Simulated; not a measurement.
## Redistribution: C4H9Cl + C2H5NO → C4H11N + C2H3ClO

Gas-phase species: C4H9Cl (1-chlorobutane) `CCCCCl`, singlet; C2H5NO (acetamide) `CC(N)=O`, singlet; C4H11N (butylamine) `CCCCN`, singlet; C2H3ClO (acetyl chloride) `CC(=O)Cl`, singlet. The partners trade Cl for NH2; both sit on C, so the bond types are kept.

Shapes, held fixed at every level: PBE0-D4/def2-TZVP. Flexible molecules stand in one conformer, not always the lowest. Programs: an electronic-structure code. Electronic energies: no zero-point or thermal term.

| level | kind | ΔE (kJ/mol) | less CCSD(T)/CBS estimate |
| --- | --- | --- | --- |
| PBE-D4/def2-TZVPP | GGA | +55.9 | -3.5 |
| B3LYP-D4/def2-TZVPP | global hybrid | +60.7 | +1.3 |
| wB97X-V/def2-TZVPP | range-separated hybrid | +64.0 | +4.6 |
| B2PLYP/def2-TZVPP | double hybrid | +61.0 | +1.6 |
| MP2/def2-TZVPP | perturbation theory | +57.5 | -1.9 |
| CCSD(T)/def2-TZVPP | coupled cluster or CI | +56.5 | -2.9 |
| CCSD/def2-TZVPP | coupled cluster or CI | +60.0 | +0.6 |
| CCSD(T)/CBS estimate | coupled cluster or CI | +59.4 | 0.0 |

The highest level, CCSD(T)/CBS estimate, gives ΔE = +59.4 kJ/mol; the levels span +55.9 to +64.0. The column of differences is taken from that level and isn't an error. No measured value is set beside it here. The CBS estimate extrapolates MP2 from def2-TZVPP and def2-QZVPP and adds CCSD(T) − MP2 in the triple-zeta set, cores frozen.

Cost: 27 timed runs behind this (inputs of 7 to 16 atoms) took 1.2 s to 2.9 min of wall time each (median 4.1 s), on 4 threads of Arm Neoverse V1 or Intel Xeon 6975P-C. Of these: PBE-D4/def2-TZVPP single point (4 runs), 1.2 to 1.8 s each; CCSD(T)/def2-TZVPP single point (4 runs), 23 s to 2.9 min each. This isn't a like-for-like benchmark. The hosts were shared, so the times are rough. The program was a development build.
